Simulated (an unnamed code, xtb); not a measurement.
**Relative energy of two structures of BH3PSi+**

Structure X: a singlet given by its coordinates. Structure Y: a singlet given by its coordinates. Both are isolated ions in the gas phase, relaxed with PBE0-D4/def2-TZVP.

X (Å):

```xyz
6

B    -2.2371    1.2456    0.4219
P    -3.2067   -0.2078    0.3537
Si   -1.6877   -0.5093    1.8223
H    -1.6057    2.2402    0.4409
H    -0.6346    0.4549    2.2207
H    -1.6631   -1.8055    2.5282
```

Close contacts (Å): B1–P2 1.75, B1–Si3 2.31, P2–Si3 2.13, B1–H4 1.18, Si3–H5 1.48, Si3–H6 1.48.

Y (Å):

```xyz
6

B    -0.2363    0.1622    0.2697
P     1.1683   -0.4155   -0.6783
Si    1.7316    1.5111    0.1066
H     1.1668   -1.2228   -1.8282
H    -1.3731   -0.0650    0.5012
H     0.1899    1.1282    0.9922
```

Close contacts (Å): B1–P2 1.79, B1–Si3 2.39, P2–Si3 2.16, B1–H5 1.18, B1–H6 1.28, P2–H4 1.41, Si3–H6 1.82.

Which of the two would you expect CCSD(T)/def2-TZVPP electronic energies to favour?

Structure X; the calculation gives E(Y) − E(X) = +0.176 eV.

Level by level:

| level | geometry | E(Y) − E(X) (eV) | departure from the last row (eV) | job, with rough time for the two |
| --- | --- | --- | --- | --- |
| PBE0-D4/def2-TZVP | PBE0-D4/def2-TZVP | +0.072 | −0.104 | optimisation, 38 s |
| HF/def2-TZVPP | PBE0-D4/def2-TZVP | +0.342 | +0.166 | part of the CCSD(T) run |
| MP2/def2-TZVPP | PBE0-D4/def2-TZVP | +0.300 | +0.124 | part of the CCSD(T) run |
| CCSD(T)/def2-TZVPP | PBE0-D4/def2-TZVP | +0.176 |  | single point, 18 s |

The levels shown agree on the order. The largest departure from CCSD(T)/def2-TZVPP is that of HF/def2-TZVPP, 0.166 eV. Levels run at GFN2-xTB geometries aren't shown.

With harmonic frequencies from PBE0-D4/def2-TZVP (ideal gas, rigid rotor, one conformer each, 298.15 K, 1 atm): the zero-point term adds +0.021 eV; ΔH is +0.197 and ΔG +0.192 eV.

The correlated steps freeze 11 core orbitals. Mirror images aren't counted in ΔG. Run with the unnamed code; the last row on 2 threads of Intel(R) Xeon(R) Platinum 8375C CPU @ 2.90GHz (Ice Lake) on a shared host.
